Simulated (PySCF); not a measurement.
# Na···H2P: magnetic exchange

What do calculations give for the magnetic exchange of Na···H2P?

Computed with PySCF 2.14.0 and routines of our own; the level stands in each step. Atoms count from 0.

## (1) The starting structure

4 atoms, charge 0, high-spin multiplicity 3; geometry from: GFN2-xTB fragments, placed rigidly.

The system (radical pair): Na···H2P. The radical centres are 3.03 Å apart; the spin sites are atom 0 (1 unpaired) and atoms 1, 2, 3 (1 unpaired).

At this distance the two fragments lie within reach of a covalent bond, so this is one molecule with a stretched bond rather than a weakly coupled pair, and the singlet pairs its electrons.

## (2) Magnetic exchange: CASSCF and SC-NEVPT2/def2-TZVP (2,2)

What the job is given:

```
{"job": {"kind": "cas", "basis": "def2-TZVP", "active": "magnetic", "zfs": true}, "charge": 0, "high_spin_multiplicity": 3, "spin_sites": [[[0], 1], [[1, 2, 3], 1]]}
Na    -0.524900     0.486100    -2.211400
P      0.175100     0.486100     0.737000
H      0.879400    -0.486200     0.032700
H     -0.529600    -0.486000     1.441700
```

Method: CASSCF and SC-NEVPT2/def2-TZVP spin states, gas phase.

Started as:

```bash
$ OMP_NUM_THREADS=1 python exch_run.py task.json out
```

This one command runs all jobs of the session in turn.

What it wrote:

```text
start orbitals: natural orbitals of the high-spin HF determinant (converged)
active space: 2 electrons in 2 orbitals, 13 closed; orbitals optimised for multiplicities 3 1
macro   0  E = -503.7260214244  dE =  0.000e+00  |g| = 9.910e-02
macro   1  E = -503.7286014272  dE = -2.580e-03  |g| = 3.977e-02
macro   2  E = -503.7294379535  dE = -8.365e-04  |g| = 1.619e-02
macro   3  E = -503.7295830263  dE = -1.451e-04  |g| = 1.000e-02
macro   4  E = -503.7296961651  dE = -1.131e-04  |g| = 4.547e-03
macro   5  E = -503.7297086297  dE = -1.246e-05  |g| = 2.648e-03
macro   6  E = -503.7297138653  dE = -5.236e-06  |g| = 1.212e-03
macro   7  E = -503.7297154287  dE = -1.563e-06  |g| = 9.003e-04
macro   8  E = -503.7297161620  dE = -7.333e-07  |g| = 5.145e-04
macro   9  E = -503.7297163660  dE = -2.040e-07  |g| = 2.740e-04
macro  10  E = -503.7297164411  dE = -7.517e-08  |g| = 1.627e-04
CASSCF converged, mean energy = -503.7297164411
2S+1 = 3  root 0  E(CAS) = -503.71196349  E(NEVPT2) = -504.01789816  occupations 1.000 1.000
2S+1 = 1  root 0  E(CAS) = -503.74746939  E(NEVPT2) = -504.06888552  occupations 1.855 0.145
2S+1 = 1  root 1  E(CAS) = -503.65123639  E(NEVPT2) = -504.01567584  occupations 1.851 0.149
2S+1 = 1  root 2  E(CAS) = -503.40320566  E(NEVPT2) = -503.76867155  occupations 1.999 0.001
D(spin-spin) = -0.0443 cm-1, E/D = 0.022
D(spin-orbit) = 0.0288 cm-1, D(total) = -0.0587 cm-1, E/D = 0.261
```

Wall time 1.5 s (1 thread of Arm Neoverse V1, shared host).

From this job:

| quantity | value |
| --- | --- |
| low less high spin (NEVPT2) | -32.0 kcal/mol |
| diradical index y0 | 0.15 |
| zero-field D | -0.059 cm⁻¹ |

Mulliken spin populations of the high-spin state:

| atom | value (e) |
| --- | --- |
| Na0 | 1.02 |
| P1 | 0.98 |
| H2 | -0.01 |
| H3 | 0.00 |

Orbitals, density, ELF and potential are computed afterwards from the orbital file.

The spin density lies nearest to Na0 45 %; P1 39 %; H2, H3 about 8 % each.

## (3) Magnetic exchange: HF/def2-TZVP

What the job is given:

```
{"job": {"kind": "bs", "xc": "HF", "basis": "def2-TZVP", "rks": true}, "charge": 0, "high_spin_multiplicity": 3, "spin_sites": [[[0], 1], [[1, 2, 3], 1]]}
Na    -0.524900     0.486100    -2.211400
P      0.175100     0.486100     0.737000
H      0.879400    -0.486200     0.032700
H     -0.529600    -0.486000     1.441700
```

With the program's defaults for keys left out, this is: HF/def2-TZVP high-spin, broken-symmetry and restricted single points, gas phase.

What it wrote:

```text
high-spin state, multiplicity 3
final grid: 33984 points
cycle   1  E = -503.6960403579  dE = -2.162e-01  |g| = 1.406e-01  |ddm| = 1.069e+00
cycle   2  E = -503.7172067046  dE = -2.117e-02  |g| = 4.942e-02  |ddm| = 2.825e-01
cycle   3  E = -503.7201362339  dE = -2.930e-03  |g| = 2.057e-02  |ddm| = 1.309e-01
cycle   4  E = -503.7210127726  dE = -8.765e-04  |g| = 6.806e-03  |ddm| = 1.014e-01
cycle   5  E = -503.7211370725  dE = -1.243e-04  |g| = 2.392e-03  |ddm| = 4.474e-02
cycle   6  E = -503.7211547174  dE = -1.764e-05  |g| = 8.307e-04  |ddm| = 1.730e-02
cycle   7  E = -503.7211570722  dE = -2.355e-06  |g| = 3.170e-04  |ddm| = 4.803e-03
cycle   8  E = -503.7211574639  dE = -3.917e-07  |g| = 1.684e-04  |ddm| = 1.227e-03
cycle   9  E = -503.7211576014  dE = -1.375e-07  |g| = 9.844e-05  |ddm| = 8.003e-04
cycle  10  E = -503.7211576634  dE = -6.199e-08  |g| = 4.529e-05  |ddm| = 6.255e-04
cycle  11  E = -503.7211576764  dE = -1.297e-08  |g| = 2.100e-05  |ddm| = 2.586e-04
cycle  12  E = -503.7211576791  dE = -2.736e-09  |g| = 9.521e-06  |ddm| = 1.587e-04
converged SCF energy = -503.7211576791

broken-symmetry state, M_S = 0, start: spins of the second site flipped
final grid: 33984 points
cycle   1  E = -503.7267157978  dE = -1.278e-02  |g| = 3.359e-02  |ddm| = 1.653e-01
cycle   2  E = -503.7317069315  dE = -4.991e-03  |g| = 2.101e-02  |ddm| = 1.115e-01
cycle   3  E = -503.7354786696  dE = -3.772e-03  |g| = 1.530e-02  |ddm| = 1.228e-01
cycle   4  E = -503.7382003643  dE = -2.722e-03  |g| = 1.137e-02  |ddm| = 1.219e-01
cycle   5  E = -503.7404257711  dE = -2.225e-03  |g| = 8.396e-03  |ddm| = 1.427e-01
cycle   6  E = -503.7414739715  dE = -1.048e-03  |g| = 6.579e-03  |ddm| = 9.591e-02
cycle   7  E = -503.7422785714  dE = -8.046e-04  |g| = 5.293e-03  |ddm| = 1.000e-01
cycle   8  E = -503.7429884091  dE = -7.098e-04  |g| = 4.190e-03  |ddm| = 1.248e-01
cycle   9  E = -503.7431952132  dE = -2.068e-04  |g| = 3.114e-03  |ddm| = 4.516e-02
cycle  10  E = -503.7436036512  dE = -4.084e-04  |g| = 6.107e-03  |ddm| = 1.315e-01
cycle  11  E = -503.7437108063  dE = -1.072e-04  |g| = 4.096e-03  |ddm| = 3.307e-02
cycle  12  E = -503.7438560598  dE = -1.453e-04  |g| = 5.414e-03  |ddm| = 8.688e-02
cycle  13  E = -503.7439039385  dE = -4.788e-05  |g| = 4.141e-03  |ddm| = 2.627e-02
cycle  14  E = -503.7439593864  dE = -5.545e-05  |g| = 1.356e-03  |ddm| = 4.034e-02
cycle  15  E = -503.7439851343  dE = -2.575e-05  |g| = 2.733e-03  |ddm| = 6.094e-02
cycle  16  E = -503.7439929377  dE = -7.803e-06  |g| = 1.067e-03  |ddm| = 4.727e-03
cycle  17  E = -503.7439960698  dE = -3.132e-06  |g| = 4.632e-04  |ddm| = 1.201e-02
cycle  18  E = -503.7439969040  dE = -8.342e-07  |g| = 2.559e-04  |ddm| = 7.718e-03
cycle  19  E = -503.7439970584  dE = -1.545e-07  |g| = 5.989e-05  |ddm| = 2.007e-03
cycle  20  E = -503.7439971088  dE = -5.036e-08  |g| = 4.352e-05  |ddm| = 2.028e-03
cycle  21  E = -503.7439971176  dE = -8.794e-09  |g| = 1.605e-05  |ddm| = 5.329e-04
converged SCF energy = -503.7439971176

<S^2> high spin = 2.0205, broken symmetry = 0.0000
E(HS) - E(BS) = 5012.68 cm-1
J_noodleman = -5012.68 cm-1
J_unprojected = -2506.34 cm-1
J_yamaguchi = -2480.92 cm-1

restricted closed-shell singlet
final grid: 33984 points
cycle   1  E = -503.7370117132  dE = -5.367e-02  |g| = 1.534e-01  |ddm| = 7.417e-01
cycle   2  E = -503.7427176802  dE = -5.706e-03  |g| = 5.849e-02  |ddm| = 2.574e-01
cycle   3  E = -503.7437138831  dE = -9.962e-04  |g| = 1.184e-02  |ddm| = 6.592e-02
cycle   4  E = -503.7439532855  dE = -2.394e-04  |g| = 4.517e-03  |ddm| = 4.378e-02
cycle   5  E = -503.7439938101  dE = -4.052e-05  |g| = 1.079e-03  |ddm| = 2.093e-02
cycle   6  E = -503.7439969060  dE = -3.096e-06  |g| = 2.762e-04  |ddm| = 5.846e-03
cycle   7  E = -503.7439971062  dE = -2.002e-07  |g| = 8.833e-05  |ddm| = 1.464e-03
cycle   8  E = -503.7439971213  dE = -1.519e-08  |g| = 2.466e-05  |ddm| = 4.445e-04
cycle   9  E = -503.7439971224  dE = -1.008e-09  |g| = 5.697e-06  |ddm| = 1.070e-04
converged SCF energy = -503.7439971224
```

Wall time 0.9 s (1 thread of Arm Neoverse V1, shared host).

The broken-symmetry state collapsed to a closed shell, so its J has no meaning.

In short:

| quantity | value |
| --- | --- |
| closed shell less high spin | -14.3 kcal/mol |

## (4) Magnetic exchange: B3LYP/def2-TZVP

What the job is given:

```
{"job": {"kind": "bs", "xc": "B3LYP", "grid": 1, "basis": "def2-TZVP", "rks": true}, "charge": 0, "high_spin_multiplicity": 3, "spin_sites": [[[0], 1], [[1, 2, 3], 1]]}
Na    -0.524900     0.486100    -2.211400
P      0.175100     0.486100     0.737000
H      0.879400    -0.486200     0.032700
H     -0.529600    -0.486000     1.441700
```

With the program's defaults for keys left out, this is: B3LYP/def2-TZVP high-spin, broken-symmetry and restricted single points, gas phase.

What it wrote:

```text
high-spin state, multiplicity 3
final grid: 17472 points
cycle   1  E = -504.8174066809  dE = -1.280e-02  |g| = 3.970e-02  |ddm| = 2.710e-01
cycle   2  E = -504.8178072719  dE = -4.006e-04  |g| = 3.001e-02  |ddm| = 8.346e-02
cycle   3  E = -504.8181255337  dE = -3.183e-04  |g| = 2.621e-03  |ddm| = 2.820e-02
cycle   4  E = -504.8181309798  dE = -5.446e-06  |g| = 9.985e-04  |ddm| = 6.938e-03
cycle   5  E = -504.8181318698  dE = -8.899e-07  |g| = 3.362e-04  |ddm| = 3.007e-03
cycle   6  E = -504.8181319760  dE = -1.062e-07  |g| = 7.348e-05  |ddm| = 6.204e-04
cycle   7  E = -504.8181319854  dE = -9.458e-09  |g| = 2.353e-05  |ddm| = 2.340e-04
converged SCF energy = -504.8181319854

broken-symmetry state, M_S = 0, start: spins of the second site flipped
final grid: 17472 points
cycle   1  E = -504.8422569068  dE = -2.621e-02  |g| = 1.726e-01  |ddm| = 1.007e+00
cycle   2  E = -504.6370701391  dE =  2.052e-01  |g| = 4.351e-01  |ddm| = 1.240e+00
cycle   3  E = -504.8734567660  dE = -2.364e-01  |g| = 3.568e-02  |ddm| = 1.040e+00
cycle   4  E = -504.8756067605  dE = -2.150e-03  |g| = 9.815e-03  |ddm| = 1.442e-01
cycle   5  E = -504.8757546341  dE = -1.479e-04  |g| = 2.955e-03  |ddm| = 3.010e-02
cycle   6  E = -504.8757942073  dE = -3.957e-05  |g| = 1.913e-03  |ddm| = 1.649e-02
cycle   7  E = -504.8758252947  dE = -3.109e-05  |g| = 1.120e-03  |ddm| = 1.859e-02
cycle   8  E = -504.8758459754  dE = -2.068e-05  |g| = 4.701e-04  |ddm| = 2.344e-02
cycle   9  E = -504.8758486442  dE = -2.669e-06  |g| = 1.650e-04  |ddm| = 8.412e-03
cycle  10  E = -504.8758490092  dE = -3.650e-07  |g| = 6.397e-05  |ddm| = 3.693e-03
cycle  11  E = -504.8758490263  dE = -1.716e-08  |g| = 2.186e-05  |ddm| = 6.337e-04
cycle  12  E = -504.8758490285  dE = -2.199e-09  |g| = 8.433e-06  |ddm| = 2.843e-04
converged SCF energy = -504.8758490285

<S^2> high spin = 2.0052, broken symmetry = 0.0000
E(HS) - E(BS) = 12667.43 cm-1
J_noodleman = -12667.43 cm-1
J_unprojected = -6333.71 cm-1
J_yamaguchi = -6317.36 cm-1

restricted closed-shell singlet
final grid: 17472 points
cycle   1  E = -504.4019453618  dE =  4.115e-01  |g| = 8.097e-01  |ddm| = 2.325e+00
cycle   2  E = -504.3867750897  dE =  1.517e-02  |g| = 1.230e+00  |ddm| = 2.862e+00
cycle   3  E = -504.8114079219  dE = -4.246e-01  |g| = 3.361e-01  |ddm| = 1.114e+00
cycle   4  E = -504.8733580220  dE = -6.195e-02  |g| = 6.032e-02  |ddm| = 6.364e-01
cycle   5  E = -504.8756648417  dE = -2.307e-03  |g| = 2.168e-02  |ddm| = 1.900e-01
cycle   6  E = -504.8758269591  dE = -1.621e-04  |g| = 7.119e-03  |ddm| = 2.954e-02
cycle   7  E = -504.8758445414  dE = -1.758e-05  |g| = 2.895e-03  |ddm| = 8.468e-03
cycle   8  E = -504.8758486749  dE = -4.134e-06  |g| = 8.148e-04  |ddm| = 4.862e-03
cycle   9  E = -504.8758490041  dE = -3.291e-07  |g| = 2.199e-04  |ddm| = 1.402e-03
cycle  10  E = -504.8758490283  dE = -2.423e-08  |g| = 2.836e-05  |ddm| = 5.453e-04
cycle  11  E = -504.8758490286  dE = -3.040e-10  |g| = 1.000e-05  |ddm| = 5.453e-05
converged SCF energy = -504.8758490286
```

Run time: 2.7 s. Hardware: 1 thread of Arm Neoverse V1, shared host.

The broken-symmetry state collapsed to a closed shell, so its J has no meaning.

Key values:

| quantity | value |
| --- | --- |
| closed shell less high spin | -36.2 kcal/mol |

## (5) Magnetic exchange: CASSCF and SC-NEVPT2/def2-TZVP (4,4)

What the job is given:

```
{"job": {"kind": "cas", "basis": "def2-TZVP", "active": "natural", "max": 4, "thr": 0.008, "zfs": false}, "charge": 0, "high_spin_multiplicity": 3, "spin_sites": [[[0], 1], [[1, 2, 3], 1]]}
Na    -0.524900     0.486100    -2.211400
P      0.175100     0.486100     0.737000
H      0.879400    -0.486200     0.032700
H     -0.529600    -0.486000     1.441700
```

Level: CASSCF and SC-NEVPT2/def2-TZVP spin states, gas phase.

What it wrote:

```text
start orbitals: natural orbitals of the high-spin HF determinant (converged)
active space: 4 electrons in 4 orbitals, 12 closed; orbitals optimised for multiplicities 3 1
macro   0  E = -503.7393185890  dE =  0.000e+00  |g| = 8.846e-02
macro   1  E = -503.7415825495  dE = -2.264e-03  |g| = 3.543e-02
macro   2  E = -503.7424668256  dE = -8.843e-04  |g| = 1.493e-02
macro   3  E = -503.7426421656  dE = -1.753e-04  |g| = 1.020e-02
macro   4  E = -503.7427719000  dE = -1.297e-04  |g| = 5.220e-03
macro   5  E = -503.7427982539  dE = -2.635e-05  |g| = 3.118e-03
macro   6  E = -503.7428099954  dE = -1.174e-05  |g| = 1.829e-03
macro   7  E = -503.7428156533  dE = -5.658e-06  |g| = 1.497e-03
macro   8  E = -503.7428189875  dE = -3.334e-06  |g| = 1.083e-03
macro   9  E = -503.7428200758  dE = -1.088e-06  |g| = 5.908e-04
macro  10  E = -503.7428204225  dE = -3.467e-07  |g| = 3.020e-04
macro  11  E = -503.7428205404  dE = -1.179e-07  |g| = 1.983e-04
macro  12  E = -503.7428205904  dE = -5.003e-08  |g| = 1.341e-04
CASSCF converged, mean energy = -503.7428205904
2S+1 = 3  root 0  E(CAS) = -503.72599059  E(NEVPT2) = -504.01203769  occupations 1.979 1.001 0.999 0.021
2S+1 = 1  root 0  E(CAS) = -503.75965059  E(NEVPT2) = -504.06007198  occupations 1.985 1.821 0.176 0.019
```

Wall time 0.4 s (1 thread of Arm Neoverse V1, shared host).

From this job:

| quantity | value |
| --- | --- |
| J (CASSCF) | -3694 cm⁻¹ |
| J (NEVPT2) | -5271 cm⁻¹ |
| low less high spin (NEVPT2) | -30.1 kcal/mol |
| diradical index y0 | 0.18 |

## (6) Magnetic exchange: HF/def2-TZVP, other SCF options

What the job is given:

```
{"job": {"kind": "bs", "xc": "HF", "basis": "def2-TZVP", "rks": true, "scf": {"level_shift": 0.1, "damp": 0.3, "max_cycle": 73}}, "charge": 0, "high_spin_multiplicity": 3, "spin_sites": [[[0], 1], [[1, 2, 3], 1]]}
Na    -0.524900     0.486100    -2.211400
P      0.175100     0.486100     0.737000
H      0.879400    -0.486200     0.032700
H     -0.529600    -0.486000     1.441700
```

With the program's defaults for keys left out, this is: HF/def2-TZVP high-spin, broken-symmetry and restricted single points, gas phase.

What it wrote:

```text
high-spin state, multiplicity 3
damping 0.30 in the first 6 cycles
final grid: 33984 points
cycle   1  E = -503.6933319836  dE = -2.135e-01  |g| = 1.515e-01  |ddm| = 1.037e+00
cycle   2  E = -503.7123624547  dE = -1.903e-02  |g| = 7.125e-02  |ddm| = 1.379e-01
cycle   3  E = -503.7173224085  dE = -4.960e-03  |g| = 4.258e-02  |ddm| = 7.557e-02
cycle   4  E = -503.7192614114  dE = -1.939e-03  |g| = 2.743e-02  |ddm| = 5.348e-02
cycle   5  E = -503.7201451560  dE = -8.837e-04  |g| = 1.853e-02  |ddm| = 4.047e-02
cycle   6  E = -503.7207614794  dE = -6.163e-04  |g| = 1.037e-02  |ddm| = 5.033e-02
cycle   7  E = -503.7209852571  dE = -2.238e-04  |g| = 6.254e-03  |ddm| = 3.421e-02
cycle   8  E = -503.7211262910  dE = -1.410e-04  |g| = 1.957e-03  |ddm| = 4.166e-02
cycle   9  E = -503.7211462987  dE = -2.001e-05  |g| = 1.072e-03  |ddm| = 1.525e-02
cycle  10  E = -503.7211539513  dE = -7.653e-06  |g| = 6.006e-04  |ddm| = 1.086e-02
cycle  11  E = -503.7211566253  dE = -2.674e-06  |g| = 3.224e-04  |ddm| = 6.736e-03
cycle  12  E = -503.7211574323  dE = -8.070e-07  |g| = 1.597e-04  |ddm| = 3.581e-03
cycle  13  E = -503.7211576211  dE = -1.888e-07  |g| = 7.918e-05  |ddm| = 1.621e-03
cycle  14  E = -503.7211576640  dE = -4.290e-08  |g| = 3.985e-05  |ddm| = 7.080e-04
cycle  15  E = -503.7211576743  dE = -1.031e-08  |g| = 2.179e-05  |ddm| = 3.049e-04
cycle  16  E = -503.7211576777  dE = -3.407e-09  |g| = 1.259e-05  |ddm| = 1.587e-04
level shift removed, Fock matrix diagonalised once more
converged SCF energy = -503.7211576777

broken-symmetry state, M_S = 0, start: spins of the second site flipped
damping 0.30 in the first 6 cycles
final grid: 33984 points
cycle   1  E = -503.7239590370  dE = -1.003e-02  |g| = 3.741e-02  |ddm| = 1.139e-01
cycle   2  E = -503.7270021052  dE = -3.043e-03  |g| = 2.806e-02  |ddm| = 5.334e-02
cycle   3  E = -503.7291104122  dE = -2.108e-03  |g| = 2.263e-02  |ddm| = 4.472e-02
cycle   4  E = -503.7307151884  dE = -1.605e-03  |g| = 1.936e-02  |ddm| = 3.932e-02
cycle   5  E = -503.7320064292  dE = -1.291e-03  |g| = 1.728e-02  |ddm| = 3.544e-02
cycle   6  E = -503.7337163388  dE = -1.710e-03  |g| = 1.530e-02  |ddm| = 5.314e-02
cycle   7  E = -503.7350375637  dE = -1.321e-03  |g| = 1.387e-02  |ddm| = 4.649e-02
cycle   8  E = -503.7377562849  dE = -2.719e-03  |g| = 1.021e-02  |ddm| = 1.161e-01
cycle   9  E = -503.7390266216  dE = -1.270e-03  |g| = 8.887e-03  |ddm| = 6.823e-02
cycle  10  E = -503.7404180742  dE = -1.391e-03  |g| = 7.482e-03  |ddm| = 9.447e-02
cycle  11  E = -503.7416408926  dE = -1.223e-03  |g| = 8.603e-03  |ddm| = 1.172e-01
cycle  12  E = -503.7422557211  dE = -6.148e-04  |g| = 7.216e-03  |ddm| = 7.693e-02
cycle  13  E = -503.7425295704  dE = -2.738e-04  |g| = 5.634e-03  |ddm| = 3.931e-02
cycle  14  E = -503.7426288112  dE = -9.924e-05  |g| = 5.041e-03  |ddm| = 1.584e-02
cycle  15  E = -503.7430329971  dE = -4.042e-04  |g| = 5.931e-03  |ddm| = 8.157e-02
cycle  16  E = -503.7433615900  dE = -3.286e-04  |g| = 5.144e-03  |ddm| = 7.928e-02
cycle  17  E = -503.7436105870  dE = -2.490e-04  |g| = 5.112e-03  |ddm| = 8.023e-02
cycle  18  E = -503.7437428343  dE = -1.322e-04  |g| = 3.373e-03  |ddm| = 4.834e-02
cycle  19  E = -503.7438602836  dE = -1.174e-04  |g| = 4.216e-03  |ddm| = 6.900e-02
cycle  20  E = -503.7439149937  dE = -5.471e-05  |g| = 3.312e-03  |ddm| = 3.556e-02
cycle  21  E = -503.7439405061  dE = -2.551e-05  |g| = 2.752e-03  |ddm| = 2.098e-02
cycle  22  E = -503.7439626475  dE = -2.214e-05  |g| = 1.544e-03  |ddm| = 2.000e-02
cycle  23  E = -503.7439764261  dE = -1.378e-05  |g| = 8.842e-04  |ddm| = 1.739e-02
cycle  24  E = -503.7439851580  dE = -8.732e-06  |g| = 1.176e-03  |ddm| = 1.845e-02
cycle  25  E = -503.7439915518  dE = -6.394e-06  |g| = 5.721e-04  |ddm| = 1.481e-02
cycle  26  E = -503.7439943011  dE = -2.749e-06  |g| = 3.197e-04  |ddm| = 8.924e-03
cycle  27  E = -503.7439960953  dE = -1.794e-06  |g| = 3.314e-04  |ddm| = 1.071e-02
cycle  28  E = -503.7439967546  dE = -6.593e-07  |g| = 3.434e-04  |ddm| = 7.945e-03
cycle  29  E = -503.7439969746  dE = -2.200e-07  |g| = 1.900e-04  |ddm| = 5.457e-03
cycle  30  E = -503.7439970052  dE = -3.061e-08  |g| = 1.080e-04  |ddm| = 2.091e-03
cycle  31  E = -503.7439971035  dE = -9.831e-08  |g| = 5.203e-05  |ddm| = 2.495e-03
cycle  32  E = -503.7439971187  dE = -1.516e-08  |g| = 4.249e-05  |ddm| = 1.676e-03
cycle  33  E = -503.7439971207  dE = -2.020e-09  |g| = 1.967e-05  |ddm| = 5.651e-04
level shift removed, Fock matrix diagonalised once more
converged SCF energy = -503.7439971207

<S^2> high spin = 2.0205, broken symmetry = 0.0000
E(HS) - E(BS) = 5012.68 cm-1
J_noodleman = -5012.68 cm-1
J_unprojected = -2506.34 cm-1
J_yamaguchi = -2480.92 cm-1

restricted closed-shell singlet
damping 0.30 in the first 6 cycles
final grid: 33984 points
cycle   1  E = -503.7381044177  dE = -5.476e-02  |g| = 1.143e-01  |ddm| = 6.200e-01
cycle   2  E = -503.7413580229  dE = -3.254e-03  |g| = 3.874e-02  |ddm| = 1.219e-01
cycle   3  E = -503.7424376648  dE = -1.080e-03  |g| = 2.456e-02  |ddm| = 5.940e-02
cycle   4  E = -503.7430254399  dE = -5.878e-04  |g| = 1.788e-02  |ddm| = 3.902e-02
cycle   5  E = -503.7433774512  dE = -3.520e-04  |g| = 1.366e-02  |ddm| = 2.838e-02
cycle   6  E = -503.7437015018  dE = -3.241e-04  |g| = 9.199e-03  |ddm| = 3.388e-02
cycle   7  E = -503.7438534339  dE = -1.519e-04  |g| = 6.265e-03  |ddm| = 2.239e-02
cycle   8  E = -503.7439783116  dE = -1.249e-04  |g| = 2.152e-03  |ddm| = 3.408e-02
cycle   9  E = -503.7439916668  dE = -1.336e-05  |g| = 1.113e-03  |ddm| = 8.411e-03
cycle  10  E = -503.7439958694  dE = -4.203e-06  |g| = 5.756e-04  |ddm| = 5.326e-03
cycle  11  E = -503.7439968847  dE = -1.015e-06  |g| = 2.569e-04  |ddm| = 2.668e-03
cycle  12  E = -503.7439970849  dE = -2.002e-07  |g| = 1.001e-04  |ddm| = 1.174e-03
cycle  13  E = -503.7439971171  dE = -3.215e-08  |g| = 4.076e-05  |ddm| = 4.853e-04
cycle  14  E = -503.7439971217  dE = -4.610e-09  |g| = 1.584e-05  |ddm| = 1.881e-04
level shift removed, Fock matrix diagonalised once more
converged SCF energy = -503.7439971217
```

It took 1.7 s on 1 thread of Arm Neoverse V1, shared host.

The broken-symmetry state collapsed to a closed shell, so its J has no meaning.

Key values:

| quantity | value |
| --- | --- |
| closed shell less high spin | -14.3 kcal/mol |

(Part 1 of 2 ends here.)
